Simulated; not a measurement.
Species: CoH18N6 (charge +3), charge 3, multiplicity 1, gas phase. Level: B3LYP-D3(BJ)/def2-TZVP // PBE-D3(BJ)/def2-SVP. B3LYP has the VWN-RPA correlation part, as in Gaussian. The multiplicity was assumed; other spin states weren't computed. 1 Ha = 27.2114 eV.

Relaxed geometry of the parent:
```xyz
25

Co    -0.0001    -0.0007    -0.0006
N      2.0326    -0.0054    -0.0470
H      2.4943    -0.2536     0.8486
H      2.4289    -0.6826    -0.7262
H      2.4679     0.8987    -0.3113
N     -2.0323    -0.0590    -0.0171
H     -2.4977     0.8331    -0.2705
H     -2.4206    -0.7423    -0.6946
H     -2.4713    -0.3234     0.8852
N     -0.0101     2.0325     0.0275
H      0.1145     2.4873    -0.8969
H     -0.8803     2.4573     0.4003
H      0.7370     2.4486     0.6155
N      0.0386    -2.0338     0.0386
H      0.1512    -2.4970    -0.8831
H      0.8119    -2.4277     0.6078
H     -0.8141    -2.4732     0.4345
N     -0.0021     0.0317     2.0326
H     -0.1230    -0.8926     2.4887
H      0.8631     0.4115     2.4615
H     -0.7555     0.6155     2.4430
N     -0.0268     0.0342    -2.0340
H     -0.8040     0.5938    -2.4338
H      0.8241     0.4389    -2.4687
H     -0.1258    -0.8895    -2.4961
```

```
state (all at the geometry of the parent)  total energy (Ha)
-----------------------------------------  -----------------
parent, N electrons                              -1721.43443
N − 1 electrons                                  -1720.59669
N + 1 electrons                                  -1721.94830
```

Work out the vertical ionisation energy, the vertical electron affinity, and from them the chemical potential μ = −(IE + EA)/2, the hardness η = IE − EA and the electrophilicity μ²/(2η).

IE = E(N − 1) − E(N) = 0.83774 Ha = 22.80 eV. EA = E(N) − E(N + 1) = 0.51387 Ha = 13.98 eV. Both are measured against an electron at rest far away. Fundamental gap IE − EA = 8.82 eV. μ = −(22.80 + 13.98)/2 = -18.39 eV. η = 8.82 eV. μ²/(2η) = 19.17 eV.
